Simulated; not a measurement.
The input, for the program:

```yaml
crystal:
  periodic: [false, false, false]
  atoms:
    - {symbol: Mo, position_ang: [0.000000, 0.010781, 0.282315]}
    - {symbol: N, position_ang: [0.000000, -0.129244, -1.770393]}
    - {symbol: H, position_ang: [0.000000, 0.769802, -2.269895]}
basis:
  gaussian: {orbitals: def2-SVP}
magnetization: {spin_polarized: true, initial_magnetization: 4}
correlation: {method: mp2, electrons: valence}
accuracy: high
```

```sh
$ dft run in.yaml --threads 1 --pin off --events-out ev --progress --plain --max-ram 2393MiB
```

(1) Roughly how long does this take on 1 thread of Arm Neoverse V1, shared host, and how much host memory?

```
1052 factors; integrals over basis functions are off by at most 2.8e-9 eV
mean field evaluation 1: about -3325.1125 eV, gradient 3.0e1 eV
mean field evaluation 2: about -3325.2112 eV, gradient 3.0e1 eV
mean field evaluation 4: about -3329.9679 eV, gradient 3.9e0 eV
mean field evaluation 8: about -3330.4046 eV, gradient 1.5e0 eV
mean field evaluation 16: about -3332.8966 eV, gradient 6.9e-1 eV
mean field evaluation 32: about -3298.7304 eV, gradient 5.6e1 eV
mean field evaluation 64: about -3332.9178 eV, gradient 6.9e-4 eV
mean field evaluation 96: about -3332.9134 eV, gradient 2.5e-1 eV
mean field evaluation 128: about -3329.4936 eV, gradient 2.3e-1 eV
mean field evaluation 160: about -3330.9496 eV, gradient 2.0e0 eV
mean field evaluation 192: about -3332.9178 eV, gradient 6.8e-8 eV
mean field evaluation 224: about -3330.7155 eV, gradient 1.9e-5 eV
mean field evaluation 256: about -3328.5400 eV, gradient 1.5e1 eV
mean field evaluation 288: about -3329.4155 eV, gradient 1.2e0 eV
mean field evaluation 320: about -3325.1107 eV, gradient 3.0e1 eV
mean field evaluation 352: about -3330.6302 eV, gradient 2.9e-1 eV
mean field -3332.91778087 eV, -122.4824693140 hartree, gradient 3.9e-8 eV, S^2 7.020713; 18 other end points of the search recorded, 0 dependent functions left out
1 core orbitals not correlated: weight in the atoms' cores, before any rotation towards them, 1.000 or more for the frozen orbitals, at most 0.000 for the correlated occupied ones
reference -3332.91778087 eV, -122.4824693140 hartree; 12, 8 occupied and 37, 41 virtual orbitals, 1052 factors
second order -9.81720347 eV of doubles, -0.00000000 eV of singles
Total energy: -3342.73498433 eV, -122.8432448870 hartree
```

Answers

(1) 6 s wall and 0.13 GiB.
